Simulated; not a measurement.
Atom: tin atom, Sn, charge 0, multiplicity 3.

Parts of the frozen-core correlation energy in def2-SVP (unnamed code hartree). Frozen orbitals: 9; correlated occupied orbitals by spin: 3 and 1; virtual: 14 and 16. UHF or UKS for open shells. No spin-orbit coupling. Past Kr the def2 sets carry scalar-relativistic core potentials.

```tsv
term	value
reference (HF)	-213.33613
MP2 opposite-spin	?
MP2 same-spin	-0.00580
CCSD correlation	?
(T)	?
CCSDT minus CCSD(T)	-0.00022
CCSDT(Q) minus CCSD(T)	-0.00024
T1 diagnostic	0.008
largest doubles amplitude	0.094
<S^2> of the reference	2.010
```

What belongs in the gaps?


- MP2 opposite-spin, value: -0.02846
- CCSD correlation, value: -0.04813
- (T), value: -0.00059
